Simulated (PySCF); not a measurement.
Static polarisabilities and like-pair C6 coefficients by linear response at PBE0/aug-cc-pVTZ (PySCF, frozen core in the response, non-relativistic, gas phase), PBE0-D3(BJ)/def2-TZVP geometries, one conformer each; atomic units unless stated.

```json
{"label": "P", "species": "`O=C(F)C(=O)F`", "α": "31.4", "C6": "533.4"}
{"label": "Q", "species": "`CC(F)(F)F`", "α": "29.8", "C6": "499.8"}
{"label": "R", "species": "`CC(C)=S`", "α": "61.4", "C6": "1372"}
{"label": "S", "species": "`C[C@H]1CS1`", "α": "57.2", "C6": "1285"}
{"label": "T", "species": "`FCC(F)F`", "α": "30.1", "C6": "503.2"}
{"label": "U", "species": "`C1SCC1`", "α": "55.9", "C6": "1252"}
```

Problem. Estimate the unlike-pair coefficients by the rule C6(AB) = 2·C6(AA)·C6(BB) / [C6(AA)·αB/αA + C6(BB)·αA/αB], and compare with the geometric mean, for PT, PU, QS, QU, RS, RU, ST and TU.

Solution. 
```json
{"pair": "PT", "combination rule": "518", "geometric mean": "518.1", "ratio": "1.000"}
{"pair": "PU", "combination rule": "808.2", "geometric mean": "817.2", "ratio": "0.989"}
{"pair": "QS", "combination rule": "788.6", "geometric mean": "801.3", "ratio": "0.984"}
{"pair": "QU", "combination rule": "779.8", "geometric mean": "791.1", "ratio": "0.986"}
{"pair": "RS", "combination rule": "1327", "geometric mean": "1328", "ratio": "0.999"}
{"pair": "RU", "combination rule": "1309", "geometric mean": "1311", "ratio": "0.999"}
{"pair": "ST", "combination rule": "792", "geometric mean": "804", "ratio": "0.985"}
{"pair": "TU", "combination rule": "783.1", "geometric mean": "793.8", "ratio": "0.987"}
```

The rule is exact for one-pole polarisabilities and never exceeds the geometric mean; the two meet where both partners have the same effective excitation energy. These unlike-pair values are estimates, not computed integrals.

Run times: 6 timed runs behind this (TDDFT PBE0/aug-cc-pVTZ; inputs of 6 to 10 atoms) took 21 to 32 s of wall time each (median 27 s), on one thread of various AMD EPYC, Arm Neoverse and Intel Xeon processors. The hosts were shared with other jobs.
